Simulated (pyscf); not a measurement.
## Routes from HO–AlH₂ + silanol (HO–SiH₃)

Candidate steps break at most two bonds and form at most two. Each was searched with GFN2-xTB (tblite) first. Structures and frequencies: ωB97X-D3(BJ)/def2-SVP in PySCF. Energies: ωB97M-D3(BJ)/def2-TZVP, kcal/mol, from the separated reactants, singlet surface; ΔG‡ with ideal gas, 1 atm, RRHO with modes under 100 cm⁻¹ raised to 100, one conformer, R ln 2 for chiral ones without a mode under 150 cm⁻¹.

```csv
products,type,ΔE‡,ΔE,ΔG‡ 298 K,ΔG‡ 900 K,ν‡ (cm⁻¹)
HO–AlH–OH + SiH₄,four-centre exchange,-8.6,-13.8,5.2,29.6,288i
HO–AlH–O–SiH₃ + H₂,four-centre exchange,-5.9,-35.0,4.4,27.0,1265i
```

Row 1: On the reactant side the descent ends in an adduct with a Al–O contact (not fully relaxed), 22.3 kcal/mol under the separated species and 10.3 kcal/mol under the saddle at ωB97X-D3(BJ)/def2-TZVP. On the product side the descent ends in a complex, 6.1 kcal/mol under the separated species and 7.9 kcal/mol under the saddle at ωB97X-D3(BJ)/def2-TZVP. Row 2: On the reactant side the descent ends in an adduct with a Al–O contact (not fully relaxed), 22.3 kcal/mol under the separated species and 14.6 kcal/mol under the saddle at ωB97X-D3(BJ)/def2-TZVP. 

Candidates for which no direct saddle was found, with how the search ended (this doesn't prove that none exists):
- HO–SiH₂–O–AlH₂ + H₂: search ended on a saddle between other species

Plain bond fissions and candidates not yet searched are not listed, and one of them may be faster. Each barrier is that of the saddle found; lower ones may exist.
